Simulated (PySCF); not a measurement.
# SiHCl2 (SMILES Cl[SiH]Cl): UCCSDT/STO-3G

What is the vertical ionisation energy of SiHCl2 at UCCSDT/STO-3G? The job is set up through a Python script.

The results are computed with PySCF 2.14.0.

4 further runs of the same task are left out: 4 set aside as unsound or not needed.

## 1. The molecule

The species is SiHCl2 (4 atoms), meant as a doublet with charge 0. SMILES: `Cl[SiH]Cl`. Geometry: relaxed at PBE0-D4/def2-TZVP.

Bond lengths: Cl1–Si2 2.047 Å, Si2–Cl3 2.047 Å, Si2–H4 1.488 Å. Angles: Cl1–Si2–Cl3 110.2°, Cl1–Si2–H4 108.0°, Cl3–Si2–H4 108.0°.

## 2. A single-point energy at UCCSDT/STO-3G

geometry.xyz

```xyz
4

Cl    -1.646600     0.177800     0.889400
Si     0.187600    -0.414200     0.200000
Cl     0.250900    -0.281300    -1.841700
H      1.208200     0.517700     0.752400
```

input.py

```python
from pyscf import gto, cc

system = gto.M(
    atom='geometry.xyz',
    max_memory=1860,
    verbose=4,
    basis='sto-3g',
    spin=1,
)

mf = system.UHF()
mf.conv_tol = 1e-10
mf.kernel()
if not mf.converged:
    mf = mf.newton().run(mf.mo_coeff, mf.mo_occ)

mycc = cc.CCSDT(mf, frozen=15)
mycc.kernel()
etot = mycc.e_tot
print('Final energy', etot)
```

On the command line:

```bash
$ OMP_NUM_THREADS=1 python input.py
```

The log of the run:

```text
PySCF version 2.14.0

[INPUT] num. atoms = 4
[INPUT] num. electrons = 49
[INPUT] charge = 0
[INPUT] spin (= nelec alpha-beta = 2S) = 1
[INPUT] symmetry False subgroup None
[INPUT] Mole.unit = angstrom
[INPUT] Symbol           X                Y                Z      unit          X                Y                Z       unit  Magmom
[INPUT]  1 Cl    -1.646600000000   0.177800000000   0.889400000000 AA   -3.111623036709   0.335993304948   1.680722415188 Bohr   0.0
[INPUT]  2 Si     0.187600000000  -0.414200000000   0.200000000000 AA    0.354512620968  -0.782724560795   0.377945224913 Bohr   0.0
[INPUT]  3 Cl     0.250900000000  -0.281300000000  -1.841700000000 AA    0.474132284653  -0.531579958840  -3.480308603611 Bohr   0.0
[INPUT]  4 H      1.208200000000   0.517700000000   0.752400000000 AA    2.283167103700   0.978311214687   1.421829936123 Bohr   0.0

nuclear repulsion = 179.837223242451
number of shells = 16
number of NR pGTOs = 84
number of NR cGTOs = 28
basis = sto-3g
ecp = {}

[... 65 lines left out ...]
converged SCF energy = -1195.40515167978  <S^2> = 0.75186906  2S+1 = 2.0018682
[... 17 lines left out ...]
WARN: A large `blksize_v_aaa` is being used, which may cause large memory consumption
[... 3 lines left out ...]
WARN: A large `blksize_v_aab` is being used, which may cause large memory consumption
[... 10 lines left out ...]
Init t2, MP2 energy = -0.0351920607277213
[... 15 lines left out ...]
UCCSDT converged
[... 3 lines left out ...]
Final energy -1195.4552147982147
```

Run time: 2.1 s. Hardware: 1 thread of Arm Neoverse V1, shared host; peak memory 0.12 GiB.

## 3. The singlet cation

calc.py

```python
from pyscf import gto, scf, cc

mol = gto.M(
    atom='''
Cl      -1.646600       0.177800       0.889400
Si       0.187600      -0.414200       0.200000
Cl       0.250900      -0.281300      -1.841700
H        1.208200       0.517700       0.752400
''',
    verbose=3,
    charge=1,
    basis='sto-3g',
    max_memory=1860,
)

mf = scf.RHF(mol)
mf.conv_tol = 1e-10
mf.kernel()
if not mf.converged:
    mf = mf.newton().run(mf.mo_coeff, mf.mo_occ)

mycc = cc.CCSDT(mf, frozen=15)
mycc.kernel()
etot = mycc.e_tot
print('E = %.10f Eh' % etot)
```

On the command line:

```bash
$ OMP_NUM_THREADS=1 python calc.py
```

The log of the run:

```text
converged SCF energy = -1195.12242536153
_make_eris_incore_RCCSDT

WARN: A large `blksize` is being used, which may cause large memory consumption
      for storing contraction intermediates. If memory is sufficient, consider using
      `pyscf.cc.rccsdt_highm.RCCSDT` instead.

RCCSDT converged
E(RCCSDT) = -1195.209030481263   E_corr = -0.08660511973129367
E_corr(same-spin) = -0.0123719829261197
E_corr(oppo-spin) = -0.074233136805174
E = -1195.2090304813 Eh
```

Wall time 1.6 s (1 thread of Arm Neoverse V1, shared host); peak memory 0.11 GiB.

## 4. Summary of results

At UCCSDT/STO-3G, 15 core orbitals frozen:

```
                                                                  quantity           value
                                              doublet SiHCl2: total energy  -1195.45521 Eh
                      doublet SiHCl2: dipole moment (Hartree–Fock density)          3.21 D
doublet SiHCl2: HOMO energy (Hartree–Fock orbitals) (highest over α and β)        -8.19 eV
 doublet SiHCl2: LUMO energy (Hartree–Fock orbitals) (lowest over α and β)         3.44 eV
              doublet SiHCl2: correlation energy (15 core orbitals frozen)       -50.1 mEh
                         doublet SiHCl2: ⟨S²⟩ of the reference determinant           0.752
                                             doublet SiHCl2: T1 diagnostic           0.008
                                              singlet cation: total energy  -1195.20903 Eh
                       singlet cation: HOMO energy (Hartree–Fock orbitals)       -17.88 eV
                       singlet cation: LUMO energy (Hartree–Fock orbitals)        -6.91 eV
                     singlet cation: HOMO–LUMO gap (Hartree–Fock orbitals)        10.97 eV
              singlet cation: correlation energy (15 core orbitals frozen)       -86.6 mEh
                                             singlet cation: T1 diagnostic           0.024
                        vertical ionisation energy (to the singlet cation)        6.699 eV
```

Removing an electron at fixed nuclei costs 6.70 eV (646 kJ/mol). Only the singlet of the ionised species was computed; a triplet could lie lower. In a minimal basis such a difference can be off by several eV, whatever the method. Mulliken charges (doublet SiHCl2) of the mean-field density run from -0.36 on Cl1 to +0.82 on Si2. The T1 diagnostic (singlet cation) of 0.024 is above the customary mark for such species, so a single reference may not serve. Mulliken charges (singlet cation) of the mean-field density run from -0.09 on Cl1 to +1.12 on Si2.
